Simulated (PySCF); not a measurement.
Molecule: SMILES C(PCC)C, C4H11P.

Mapped SMILES: `[CH3:1][CH2:2][PH:3][CH2:4][CH3:5]` (H(Xn): hydrogen on atom n).

Geometry PBE0-D3(BJ)/def2-SVP throughout; GIAO in PySCF 2.14.0 with density-fitted response routines, gas phase, one conformer, non-relativistic; equivalent atoms averaged; basis pcSseg-1.

For orientation, KT2 gives these shifts δ (against TMS, H3PO4 at the same level): C2/C4 22.8, C1/C5 14.4, P3 -67.8, H(P3) 2.97, H(C2)/H(C4) 1.56, H(C1)/H(C5) 1.19 ppm.

A run gave: C2/C4 16.8, C1/C5 12.9, P3 -67.2, H(P3) 2.76, H(C2)/H(C4) 1.20, H(C1)/H(C5) 1.15 ppm (shifts δ (against TMS, H3PO4 at the same level)).

Q: Which functional was used in that run?
A. B97-D
B. BP86
C. PBE0
D. B3LYP
E. HF

A: E. C2/C4 tells them apart best: HF gives 16.8, PBE0 gives 20.8, BP86 gives 23.1, B3LYP gives 22.8, B97-D gives 24.0 ppm.

Run times: 6 timed runs behind this (inputs of 16 atoms) took 6 to 18 s of wall time each (median 15 s), on one thread of Arm Neoverse V1. The hosts were shared with other jobs, which can slow a run.
